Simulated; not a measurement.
Pulling on the Na1–F2 bond in NaF (multiplicity 1 held). Energies count from the point at 1.927 Å.


R- and RO- levels are restricted; in cc, def2 and unpolarised 6-31G sets they are followed outwards from rest. U- levels take the lowest unrestricted solution at each point, which mixes spins at long bonds. Levels need not reach the same state.

Correlated levels freeze the cores.

Codes used: unnamed code (Gaussian basis) for Hartree–Fock, density functionals and correlated methods. Each number belongs to the level named beside it.

Energies in kJ/mol.

```
R (Å)  R-HF/def2-SVPD  U-HF/def2-SVPD  R-MP2/def2-SVPD  U-MP2/def2-SVPD  R-SCS-MP2/def2-SVPD  R-CCSDT/def2-SVPD
-----  --------------  --------------  ---------------  ---------------  -------------------  -----------------
1.542             177             177              195              196                  194                194
1.734              31              31               40               40                   39                 39
1.927               0               0                0                0                    0                  0
2.120              14              14                7                7                    8                  8
2.312              45              45               32               32                   33                 34
2.601              99              99               80               80                   82                 82
2.891             149             149              127              127                  129                129
3.372             219             219              196              196                  197                197
3.854             273             273              250              250                  252                251
4.432             322             300              301              491                  302                302
5.203             370             301              350              495                  351                351
6.166             413             301              393              496                  394                394
7.708             458             301              439              496                  440                441
```

Doubts at one or more of the structures used: a restricted determinant that unrestricted orbitals would lower (R-HF/def2-SVPD, R-MP2/def2-SVPD, R-SCS-MP2/def2-SVPD, R-CCSDT/def2-SVPD); a spin-contaminated determinant (U-HF/def2-SVPD, U-MP2/def2-SVPD).

The program is a first-principles code.
